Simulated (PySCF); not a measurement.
Gas-phase reaction: N2H2 + C4H6 (cyclic) → 2 CH3CN + 2 H

Computed with PySCF (xtb for GFN2) and rigid-rotor harmonic-oscillator thermochemistry at 1 bar. The comparison is the NASA 1993 polynomial table, which mixes measured and estimated data. † marks an energy on the PBE0/def2-TZVP geometry and frequencies; other levels use their own. MP2 and CCSD(T) freeze the core. Open shells (unrestricted): H (multiplicity 2); the rest are closed-shell singlets. GFN2 has no spin-polarisation term. MP2 isn't extrapolated to the basis-set limit; its ΔH°(298 K) is 144.5 kJ in def2-SVP and 169.5 kJ in def2-TZVPP. CCSD(T) isn't extrapolated to the basis-set limit; its ΔH°(298 K) is 192.8 kJ in def2-SVP and 213.2 kJ in def2-TZVPP. The harmonic model lacks anharmonicity and excited electronic states, which grow with temperature; levels with a mode under 35 cm⁻¹ are left out. The table's entry may be an old estimate for N2H2, C4H6 (cyclic), CH3CN (not checked at source).

| level | ΔH°(298 K), kJ | minus table | ΔG°(2500 K), kJ |
|---|---|---|---|
| table | 196.3 | - | -454.2 |
| BLYP/def2-TZVP† | 188.0 | -8.3 | -466.8 |
| CCSD(T)/def2-TZVPP† | 213.2 | 16.9 | -441.5 |
| GFN2-xTB | 347.9 | 151.6 | -304.2 |
| HF/def2-TZVP† | 66.0 | -130.3 | -588.8 |
| MP2/def2-SVP† | 144.5 | -51.8 | -510.3 |
| PBE/def2-SVP | 240.9 | 44.6 | -412.7 |
| PBE0/def2-QZVP† | 239.9 | 43.6 | -414.9 |
| PBE0/def2-SVP† | 247.0 | 50.7 | -407.8 |
| r2SCAN/def2-TZVP† | 219.4 | 23.1 | -435.4 |
| LDA/def2-TZVP† | 323.0 | 126.7 | -331.8 |
| ωB97M-V/def2-TZVP† | 225.7 | 29.4 | -429.1 |
